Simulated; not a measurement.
**Te3As2 (C2/m, No. 12)**

Computed with PBE-D3(BJ) (PAW).

Numerical settings: plane-wave cutoff 500 eV, scalar-relativistic PAW data made under PBE.

Cell (relaxed at this level):

```xyz
10
Lattice="7.0339 -2.0163 -0.1271 7.0339 2.0163 -0.1271 -0.8852 0.0000 9.6982" Properties=species:S:1:pos:R:3 pbc="T T T"
Te     0.1273     0.0000     2.7524
Te    13.0552     0.0000     6.6916
Te    10.6968     0.0000     3.1114
Te     2.4858     0.0000     6.3326
Te     5.2834     0.0000     0.2873
Te     7.8991     0.0000     9.1568
As     8.2372     0.0000     4.1894
As     4.9454     0.0000     5.2547
As     2.6857     0.0000     1.3188
As    10.4968     0.0000     8.1253
```

For Te3As2 (C2/m, No. 12), the volume per atom comes out as 27.46 Å³/atom.

Spin–orbit coupling is not included.

The computed numbers hold no vibrational or temperature effects.

The result took around 30 core-minutes (rough).
